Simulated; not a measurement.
Stretching the Si1–O2 bond in SiO (multiplicity 1 held). Energies count from the point at 1.513 Å.


Restricted levels (R-, RO-) in cc, def2 and unpolarised 6-31G sets keep to the state of the molecule at rest. Active spaces are followed from rest. Full CI gives the lowest state of the spin. Levels need not reach the same state.

Cores are frozen in the correlated methods.

Codes used: the program. Values without a source in brackets are computed.

Energies in kcal/mol.

| R (Å) | R-SCS-MP2/6-31G | FIC-MRCISD on CASSCF(10,8)/6-31G | FIC-MRCISD+Q on CASSCF(10,8)/6-31G | FCI/6-31G |
|---|---|---|---|---|
| 1.211 | 166.6 | 165.1 | 165.1 | 165.5 |
| 1.362 | 43.5 | 42.8 | 42.8 | 43.0 |
| 1.513 | 0.0 | 0.0 | 0.0 | 0.0 |
| 1.664 | -5.7 | -5.1 | -5.2 | -5.3 |
| 1.816 | 6.1 | 6.8 | 6.7 | 6.5 |
| 2.043 | 42.6 | 35.1 | 34.9 | 34.8 |
| 2.270 | 115.7 | 63.4 | 63.1 | 63.3 |
| 2.648 | 182.1 | 98.6 | 98.1 | 98.8 |
| 3.026 | 207.9 | 117.7 | 117.3 | 118.4 |
| 3.480 | 222.3 | 127.2 | 126.9 | 128.3 |
| 4.086 | 229.8 | 130.8 | 130.8 | 132.2 |
| 4.842 | 232.3 | 131.6 | 131.6 | 133.5 |
| 6.053 | 233.0 | 131.8 | 131.9 | 133.8 |

Doubts at one or more of the structures used: a restricted determinant that unrestricted orbitals would lower (R-SCS-MP2/6-31G).
